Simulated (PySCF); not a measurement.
Structure problem from calculated spectra and properties.

Formula: C5H8.

| Property | Result |
| --- | --- |
| Dipole | 0.58 D [B3LYP/def2-SVPD] |
| UV, first state | lowest singlet excitation: 6.63 eV (187 nm, f = 0.032) [TDDFT B3LYP/def2-SVPD] |
| UV, strongest line | among the 8 lowest singlet transitions: S3 at 6.78 eV (183 nm, f = 0.502) [TDDFT B3LYP/def2-SVPD] |
| Rotational structure | rotational constants A, B, C: 15.320, 3.094, 2.975 GHz [GFN2-xTB] |
| Polarisability | 60.9 au [B3LYP/def2-SVPD] |
| XPS | C1s 289.7, C1s 290.4, C1s 290.5 (×2), C1s 290.7 eV [ΔSCF SCAN, pcX-2 on the ionised atom, pcseg-1 elsewhere, spin-free X2C] |
| Triplet | lowest triplet excitation (Tamm–Dancoff): 4.36 eV [TDA B3LYP/def2-SVPD] |

Electronic properties: PySCF, gas phase, density fitting. Levels stand in brackets. The structure is a single GFN2-xTB conformer in the gas phase; no vibrational or solvent corrections.

**Question.** Give a SMILES that accounts for the data.

**Answer.** Numbering: `[CH2:1]=[CH:2][CH:3]1[CH2:4][CH2:5]1`. Its formula, C5H8, gives 2 degrees of unsaturation: 1 ring and 1 π bond in the structure found. The core levels belong to: C1s 289.7 eV, terminal =CH2 carbon [C1]; C1s 290.4 eV, alkene CH carbon [C2]; C1s 290.5 eV, three-membered-ring carbon [C4/C5]; C1s 290.7 eV, allylic carbon [C3]. The hole state at 290.4 eV has ⟨S²⟩ = 0.83 against 0.75, so that value is less sure. The optimised geometry has point group Cs and is an asymmetric top. Structure: `C=CC1CC1`. Computed isomers that give other values at the same levels: `C=CC(=C)C` (rotational constant A: 8.669 GHz; this holds for the one conformer computed); `C#CC(C)C` (rotational constant A: 8.030 GHz; this holds for the one conformer computed); `C#CCCC` (rotational constant A: 23.390 GHz; this holds for the one conformer computed). The assignments are read from this structure; whether some other isomer fits the data as well wasn't checked.

Shape of the structure used: `[CH2:1]=[CH:2][CH:3]1[CH2:4][CH2:5]1`: C1–C2–C3–C4 -145°.

Cost: 5 timed runs behind this (inputs of 13 atoms) took 15 to 27 s of wall time each (median 17 s), on one thread (processor not recorded).
